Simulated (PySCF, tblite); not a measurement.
# CH₄OSi: diradical character, part 3 of 3

tblite 0.8.0 and PySCF 2.14.0. Atoms count from 0. Earlier steps stand in the parts before.

### Step 15. Diradical character: BHandHLYP/def2-TZVP, geometry of multiplicity 1

What the job is given:

```
{"job": {"kind": "bs", "xc": "BHandHLYP", "basis": "def2-TZVP", "rks": true, "grid": 1}, "charge": 0, "high_spin_multiplicity": 3}
Si     1.544273     0.006282    -0.839471
O      0.469910     0.153387     0.430861
C     -0.908475    -0.091525     0.326336
H      2.770676     0.409031    -0.005376
H     -1.205954    -0.399330    -0.693705
H     -1.467029     0.819229     0.595154
H     -1.196732    -0.887267     1.031545
```

With the program's defaults for keys left out, this is: BHandHLYP/def2-TZVP high-spin, broken-symmetry and restricted single points, gas phase.

The program printed:

```text
high-spin state, multiplicity 3
final grid: 26664 points
cycle   1  E = -405.1213271932  dE = -1.227e-02  |g| = 3.483e-02  |ddm| = 1.640e-01
cycle   2  E = -405.1221168864  dE = -7.897e-04  |g| = 2.231e-02  |ddm| = 5.316e-02
cycle   3  E = -405.1224131996  dE = -2.963e-04  |g| = 7.996e-03  |ddm| = 1.803e-02
cycle   4  E = -405.1224926347  dE = -7.944e-05  |g| = 4.271e-03  |ddm| = 1.290e-02
cycle   5  E = -405.1225194341  dE = -2.680e-05  |g| = 2.098e-03  |ddm| = 8.505e-03
cycle   6  E = -405.1225268069  dE = -7.373e-06  |g| = 7.964e-04  |ddm| = 5.558e-03
cycle   7  E = -405.1225276367  dE = -8.298e-07  |g| = 2.422e-04  |ddm| = 1.669e-03
cycle   8  E = -405.1225277483  dE = -1.116e-07  |g| = 6.797e-05  |ddm| = 6.073e-04
cycle   9  E = -405.1225277599  dE = -1.163e-08  |g| = 2.233e-05  |ddm| = 2.027e-04
cycle  10  E = -405.1225277613  dE = -1.346e-09  |g| = 9.721e-06  |ddm| = 7.289e-05
converged SCF energy = -405.1225277613

broken-symmetry state, M_S = 0, start: spins of the second site flipped
final grid: 26664 points
cycle   1  E = -405.1686307763  dE = -5.786e-02  |g| = 5.644e-02  |ddm| = 4.285e-01
cycle   2  E = -405.1822793109  dE = -1.365e-02  |g| = 3.099e-02  |ddm| = 1.847e-01
cycle   3  E = -405.1894382175  dE = -7.159e-03  |g| = 1.909e-02  |ddm| = 1.690e-01
cycle   4  E = -405.1923033400  dE = -2.865e-03  |g| = 1.371e-02  |ddm| = 1.207e-01
cycle   5  E = -405.1936748646  dE = -1.372e-03  |g| = 8.240e-03  |ddm| = 1.002e-01
cycle   6  E = -405.1942403449  dE = -5.655e-04  |g| = 4.256e-03  |ddm| = 7.793e-02
cycle   7  E = -405.1943876529  dE = -1.473e-04  |g| = 2.108e-03  |ddm| = 3.981e-02
cycle   8  E = -405.1944406431  dE = -5.299e-05  |g| = 6.966e-04  |ddm| = 3.508e-02
cycle   9  E = -405.1944428759  dE = -2.233e-06  |g| = 1.222e-04  |ddm| = 7.209e-03
cycle  10  E = -405.1944429209  dE = -4.503e-08  |g| = 4.174e-05  |ddm| = 1.013e-03
cycle  11  E = -405.1944429243  dE = -3.395e-09  |g| = 1.497e-05  |ddm| = 9.582e-05
converged SCF energy = -405.1944429243

<S^2> high spin = 2.0065, broken symmetry = 0.0000
E(HS) - E(BS) = 15783.55 cm-1
J_noodleman = -15783.55 cm-1
J_unprojected = -7891.78 cm-1
J_yamaguchi = -7866.39 cm-1

restricted closed-shell singlet
final grid: 26664 points
cycle   1  E = -405.1941912992  dE = -5.226e-03  |g| = 2.734e-02  |ddm| = 3.081e-01
cycle   2  E = -405.1944095814  dE = -2.183e-04  |g| = 9.905e-03  |ddm| = 4.356e-02
cycle   3  E = -405.1944371570  dE = -2.758e-05  |g| = 3.968e-03  |ddm| = 1.235e-02
cycle   4  E = -405.1944413308  dE = -4.174e-06  |g| = 2.363e-03  |ddm| = 4.753e-03
cycle   5  E = -405.1944427847  dE = -1.454e-06  |g| = 6.856e-04  |ddm| = 1.855e-03
cycle   6  E = -405.1944429186  dE = -1.339e-07  |g| = 1.364e-04  |ddm| = 7.260e-04
cycle   7  E = -405.1944429242  dE = -5.637e-09  |g| = 4.369e-05  |ddm| = 1.379e-04
converged SCF energy = -405.1944429242
```

Run time: 5.9 s. Hardware: 1 thread of Arm Neoverse V2, shared host; peak memory 0.42 GiB.

The broken-symmetry state collapsed to a closed shell, so its J has no meaning.

Key values:

| quantity | value |
| --- | --- |
| closed shell less high spin | -45.1 kcal/mol |

### Step 16. Diradical character: CASSCF and SC-NEVPT2/x2c-SVPall, X2C (2,2), geometry of multiplicity 1

Settings changed since step 15:

```diff
@@ -1,2 +1,2 @@
-{"job": {"kind": "bs", "xc": "BHandHLYP", "basis": "def2-TZVP", "rks": true, "grid": 1}, "charge": 0, "high_spin_multiplicity": 3}
+{"job": {"kind": "cas", "basis": "x2c-SVPall", "active": "natural", "max": 6, "thr": 0.006, "orbitals": "average", "x2c": true}, "charge": 0, "high_spin_multiplicity": 3}
 Si     1.544273     0.006282    -0.839471
```

Level: CASSCF and SC-NEVPT2/x2c-SVPall spin states, scalar X2C, gas phase.

The program printed:

```text
start orbitals: natural orbitals of the high-spin HF determinant (converged)
active space: 2 electrons in 2 orbitals, 15 closed; orbitals optimised for multiplicities 3 1
macro   0  E = -404.4162549904  dE =  0.000e+00  |g| = 1.133e-01
macro   1  E = -404.4187021975  dE = -2.447e-03  |g| = 3.281e-02
macro   2  E = -404.4190196975  dE = -3.175e-04  |g| = 1.602e-02
macro   3  E = -404.4190526372  dE = -3.294e-05  |g| = 8.721e-03
macro   4  E = -404.4190626830  dE = -1.005e-05  |g| = 2.110e-03
macro   5  E = -404.4190639439  dE = -1.261e-06  |g| = 6.328e-04
macro   6  E = -404.4190640681  dE = -1.242e-07  |g| = 2.418e-04
macro   7  E = -404.4190640837  dE = -1.562e-08  |g| = 8.145e-05
CASSCF converged, mean energy = -404.4190640837
2S+1 = 3  root 0  E(CAS) = -404.38548913  E(NEVPT2) = -404.77921971  occupations 1.000 1.000
2S+1 = 1  root 0  E(CAS) = -404.45263903  E(NEVPT2) = -404.85455873  occupations 1.929 0.071
2S+1 = 1  root 1  E(CAS) = -404.26642526  E(NEVPT2) = -404.71464618  occupations 1.000 1.000
2S+1 = 1  root 2  E(CAS) = -404.12983457  E(NEVPT2) = -404.57174954  occupations 1.929 0.071
D(spin-spin) = -0.2306 cm-1, E/D = 0.196
D(spin-orbit) = -0.0451 cm-1, D(total) = -0.2081 cm-1, E/D = 0.117
```

It took 0.8 s on 1 thread of Arm Neoverse V2, shared host; peak memory 0.42 GiB.

From this job:

| quantity | value |
| --- | --- |
| low less high spin (NEVPT2) | -47.3 kcal/mol |
| diradical index y0 | 0.07 |
| zero-field D | -0.208 cm⁻¹ |

### Step 17. Diradical character: HF/STO-3G, grid 1, geometry of multiplicity 1

What the job is given:

```
{"job": {"kind": "bs", "xc": "HF", "basis": "STO-3G", "rks": true, "grid": 1, "x2c": false}, "charge": 0, "high_spin_multiplicity": 3}
Si     1.544273     0.006282    -0.839471
O      0.469910     0.153387     0.430861
C     -0.908475    -0.091525     0.326336
H      2.770676     0.409031    -0.005376
H     -1.205954    -0.399330    -0.693705
H     -1.467029     0.819229     0.595154
H     -1.196732    -0.887267     1.031545
```

With the program's defaults for keys left out, this is: HF/STO-3G high-spin, broken-symmetry and restricted single points, gas phase.

The program printed:

```text
high-spin state, multiplicity 3
final grid: 26664 points
cycle   1  E = -398.9792713634  dE =  3.173e-02  |g| = 3.048e-01  |ddm| = 2.378e+00
cycle   2  E = -399.0445678266  dE = -6.530e-02  |g| = 1.183e-01  |ddm| = 5.655e-01
cycle   3  E = -399.0556362027  dE = -1.107e-02  |g| = 3.025e-02  |ddm| = 1.795e-01
cycle   4  E = -399.0575654207  dE = -1.929e-03  |g| = 1.120e-02  |ddm| = 9.174e-02
cycle   5  E = -399.0579613829  dE = -3.960e-04  |g| = 6.579e-03  |ddm| = 4.201e-02
cycle   6  E = -399.0581336291  dE = -1.722e-04  |g| = 3.384e-03  |ddm| = 3.432e-02
cycle   7  E = -399.0581835505  dE = -4.992e-05  |g| = 8.867e-04  |ddm| = 2.469e-02
cycle   8  E = -399.0581862563  dE = -2.706e-06  |g| = 3.100e-04  |ddm| = 5.503e-03
cycle   9  E = -399.0581865869  dE = -3.306e-07  |g| = 1.457e-04  |ddm| = 1.552e-03
cycle  10  E = -399.0581866843  dE = -9.739e-08  |g| = 6.598e-05  |ddm| = 9.553e-04
cycle  11  E = -399.0581867045  dE = -2.028e-08  |g| = 2.401e-05  |ddm| = 4.971e-04
cycle  12  E = -399.0581867067  dE = -2.135e-09  |g| = 9.192e-06  |ddm| = 1.617e-04
converged SCF energy = -399.0581867067

broken-symmetry state, M_S = 0, start: spins of the second site flipped
final grid: 26664 points
cycle   1  E = -399.0869394916  dE = -5.739e-02  |g| = 8.185e-02  |ddm| = 4.887e-01
cycle   2  E = -399.1090287072  dE = -2.209e-02  |g| = 5.459e-02  |ddm| = 2.912e-01
cycle   3  E = -399.1292640358  dE = -2.024e-02  |g| = 2.031e-02  |ddm| = 5.311e-01
cycle   4  E = -399.1301024996  dE = -8.385e-04  |g| = 1.828e-02  |ddm| = 4.434e-02
cycle   5  E = -399.1332730229  dE = -3.171e-03  |g| = 8.779e-03  |ddm| = 2.441e-01
cycle   6  E = -399.1341776904  dE = -9.047e-04  |g| = 4.948e-03  |ddm| = 1.338e-01
cycle   7  E = -399.1344731828  dE = -2.955e-04  |g| = 3.394e-03  |ddm| = 6.908e-02
cycle   8  E = -399.1346962229  dE = -2.230e-04  |g| = 1.987e-03  |ddm| = 8.026e-02
cycle   9  E = -399.1347900817  dE = -9.386e-05  |g| = 1.027e-03  |ddm| = 6.100e-02
cycle  10  E = -399.1348232856  dE = -3.320e-05  |g| = 1.362e-04  |ddm| = 7.008e-02
cycle  11  E = -399.1348235180  dE = -2.324e-07  |g| = 9.931e-05  |ddm| = 3.627e-03
cycle  12  E = -399.1348235475  dE = -2.943e-08  |g| = 3.887e-05  |ddm| = 2.553e-03
cycle  13  E = -399.1348235539  dE = -6.487e-09  |g| = 1.382e-05  |ddm| = 7.568e-04
converged SCF energy = -399.1348235539

<S^2> high spin = 2.0022, broken symmetry = 0.0000
E(HS) - E(BS) = 16819.84 cm-1
J_noodleman = -16819.84 cm-1
J_unprojected = -8409.92 cm-1
J_yamaguchi = -8400.62 cm-1

restricted closed-shell singlet
final grid: 26664 points
cycle   1  E = -399.1340035282  dE = -2.901e-03  |g| = 2.602e-02  |ddm| = 1.371e-01
cycle   2  E = -399.1345937564  dE = -5.902e-04  |g| = 1.209e-02  |ddm| = 6.077e-02
cycle   3  E = -399.1347936391  dE = -1.999e-04  |g| = 5.606e-03  |ddm| = 4.515e-02
cycle   4  E = -399.1348228798  dE = -2.924e-05  |g| = 8.229e-04  |ddm| = 2.108e-02
cycle   5  E = -399.1348235466  dE = -6.668e-07  |g| = 1.272e-04  |ddm| = 3.437e-03
cycle   6  E = -399.1348235538  dE = -7.203e-09  |g| = 2.709e-05  |ddm| = 2.152e-04
converged SCF energy = -399.1348235538
```

Wall time 0.3 s (1 thread of Arm Neoverse V2, shared host); peak memory 0.42 GiB.

The broken-symmetry state collapsed to a closed shell, so its J has no meaning.

J and the spin gap of this run are not to be taken as properties: the basis is very small.

From this job:

| quantity | value |
| --- | --- |
| closed shell less high spin | -48.1 kcal/mol |

### Step 18. Diradical character (CH₄OSi (quintet)): CASSCF and SC-NEVPT2/def2-TZVP (4,4), other SCF options, geometry of multiplicity 1

Settings changed since step 17:

```diff
@@ -1,2 +1,2 @@
-{"job": {"kind": "bs", "xc": "HF", "basis": "STO-3G", "rks": true, "grid": 1, "x2c": false}, "charge": 0, "high_spin_multiplicity": 3}
+{"job": {"kind": "cas", "basis": "def2-TZVP", "active": "magnetic", "scf": {"max_cycle": 90}, "max_cycle": 30}, "charge": 0, "high_spin_multiplicity": 5}
 Si     1.544273     0.006282    -0.839471
```

Method: CASSCF and SC-NEVPT2/def2-TZVP spin states, gas phase.

The program printed:

```text
start orbitals: natural orbitals of the high-spin HF determinant (converged)
active space: 4 electrons in 4 orbitals, 14 closed; orbitals optimised for multiplicities 5 3 1
macro   0  E = -403.8607891196  dE =  0.000e+00  |g| = 5.933e-01
macro   1  E = -403.8948728154  dE = -3.408e-02  |g| = 2.026e-01
macro   2  E = -403.8982794709  dE = -3.407e-03  |g| = 5.085e-02
macro   3  E = -403.8991497430  dE = -8.703e-04  |g| = 3.517e-02
macro   4  E = -403.8994105421  dE = -2.608e-04  |g| = 2.120e-02
macro   5  E = -403.8995220367  dE = -1.115e-04  |g| = 7.722e-03
macro   6  E = -403.8995403167  dE = -1.828e-05  |g| = 3.646e-03
macro   7  E = -403.8995454596  dE = -5.143e-06  |g| = 1.740e-03
macro   8  E = -403.8995466474  dE = -1.188e-06  |g| = 9.626e-04
macro   9  E = -403.8995469856  dE = -3.382e-07  |g| = 4.505e-04
macro  10  E = -403.8995470813  dE = -9.566e-08  |g| = 2.492e-04
CASSCF converged, mean energy = -403.8995470813
2S+1 = 5  root 0  E(CAS) = -403.70506316  E(NEVPT2) = -404.20057511  occupations 1.000 1.000 1.000 1.000
2S+1 = 3  root 0  E(CAS) = -403.95801991  E(NEVPT2) = -404.46160447  occupations 1.999 1.000 1.000 0.001
2S+1 = 1  root 0  E(CAS) = -404.03555818  E(NEVPT2) = -404.54003931  occupations 1.993 1.929 0.065 0.013
D(spin-spin) = 0.1062 cm-1, E/D = 0.037
```

It took 2.6 s on 1 thread of Arm Neoverse V2, shared host; peak memory 0.42 GiB.

What is wrong: the input is at fault (high-spin multiplicity too high), so its values are no properties of the molecule.

### Step 19. Spin gaps side by side

J for H = −2J S1·S2; the gap is low spin less high spin (projected; unprojected where the broken-symmetry state collapsed; or NEVPT2):

| step | level | geometry | J (cm⁻¹) | gap (kcal/mol) | time |
| --- | --- | --- | --- | --- | --- |
| 5 | CASSCF and SC-NEVPT2/def2-TZVP (2,2) | geometry of multiplicity 3 | – | -25.3 | 3 s |
| 6 | HF/def2-TZVP | geometry of multiplicity 3 | -2985 | -17.1 | 1.9 s |
| 9 | CASSCF and SC-NEVPT2/x2c-SVPall, X2C (2,2) | geometry of multiplicity 3 | – | -23.3 | 0.9 s |
| 12 | CASSCF and SC-NEVPT2/def2-TZVP (2,2) | geometry of multiplicity 1 | – | -46.9 | 3 s |
| 14 | r2SCAN/def2-TZVP | geometry of multiplicity 1 | – | -37.6 | 21 s |
| 15 | BHandHLYP/def2-TZVP | geometry of multiplicity 1 | – | -45.1 | 5.9 s |
| 16 | CASSCF and SC-NEVPT2/x2c-SVPall, X2C (2,2) | geometry of multiplicity 1 | – | -47.3 | 0.8 s |

CASSCF times leave out a start SCF that an earlier step had already made.

### Step 20. Outcome

What follows sums up all 3 parts.

| quantity | value |
| --- | --- |
| low less high spin (NEVPT2) (step 5, CASSCF and SC-NEVPT2/def2-TZVP (2,2), geometry of multiplicity 3) | -25.3 kcal/mol |
| diradical index y0 (step 5, CASSCF and SC-NEVPT2/def2-TZVP (2,2), geometry of multiplicity 3) | 0.14 |
| zero-field D (step 5, CASSCF and SC-NEVPT2/def2-TZVP (2,2), geometry of multiplicity 3) | -0.206 cm⁻¹ |
| relaxed multiplicity 1 less 3 (PBE0-D3(BJ)/def2-SVP, unprojected, ⟨S²⟩ 0.00 and 2.00) | -35.6 kcal/mol |
| runs | 0 failed, 2 ended on unsound input |

Step 7 is set aside for J and the spin gap: the broken-symmetry state has ⟨S²⟩ 0.35 where antiparallel sites give about 1.0, so the electrons meant to stay apart are largely paired. Step 8 is set aside for J and the spin gap: the broken-symmetry state has ⟨S²⟩ 0.11 where antiparallel sites give about 1.0, so the electrons meant to stay apart are largely paired. Step 10 is set aside for J and the spin gap: the broken-symmetry state has ⟨S²⟩ 0.30 where antiparallel sites give about 1.0, so the electrons meant to stay apart are largely paired. Step 13 is set aside for J and the spin gap: the broken-symmetry state has ⟨S²⟩ 0.19 where antiparallel sites give about 1.0, so the electrons meant to stay apart are largely paired. At the multireference level the electrons (geometry of multiplicity 3) pair up, so the J of the broken-symmetry determinants there is a formal number. In steps 5, 9, 12, 16 y0 is under 0.15: in the low-spin state the magnetic electrons pair up in one orbital, so J is a formal number and only the gap is given.
